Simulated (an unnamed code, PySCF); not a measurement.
Noncovalent pair: H2O (SMILES O) (first 3 atoms) with CH5N (SMILES CN); geometry from B3LYP-D3(BJ)/def2-TZVP, rigid monomers moved along the line of their centres of mass till H2···N5 is 1.73 Å.
(charge 0, multiplicity 1):
```xyz
10

O      0.0363     0.4871     0.4608
H     -0.3013     0.5275     1.3802
H     -0.5208    -0.1525     0.0081
C      0.3583    -0.3631     3.6330
N     -0.5765     0.6241     3.0815
H      1.3420    -0.2032     3.1921
H      0.0314    -1.3628     3.3457
H      0.4551    -0.3326     4.7241
H     -0.2966     1.5654     3.3318
H     -1.5110     0.4854     3.4472
```

Monomers are frozen at their geometry in the pair; levels with a basis set take the counterpoise correction. Rows marked so take none.

Correlated levels freeze the cores. CBS: X⁻³ extrapolation of the correlation energy, Hartree–Fock from the larger set. Rows in 6-31G* carry no dispersion term and start afresh at each structure (6-31G* with six Cartesian d functions). MP2/6-31G* freezes PySCF's default core.

Run with the unnamed code with Gaussian orbitals; PySCF for 6-31G* rows, the dispersion terms.

**Question.** Predict the interaction energy from MP2/CBS(aug-cc-pVDZ, aug-cc-pVTZ) + ΔCCSD(T)/aug-cc-pVDZ.

**Answer.** -6.2 kcal/mol

**Question.** What interaction energy does MP2/6-31G* (no counterpoise) give?

**Answer.** -7.8 kcal/mol

**Question.** Estimate the interaction energy that PBE-D4/def2-TZVPPD returns for this input.

**Answer.** -7.5 kcal/mol
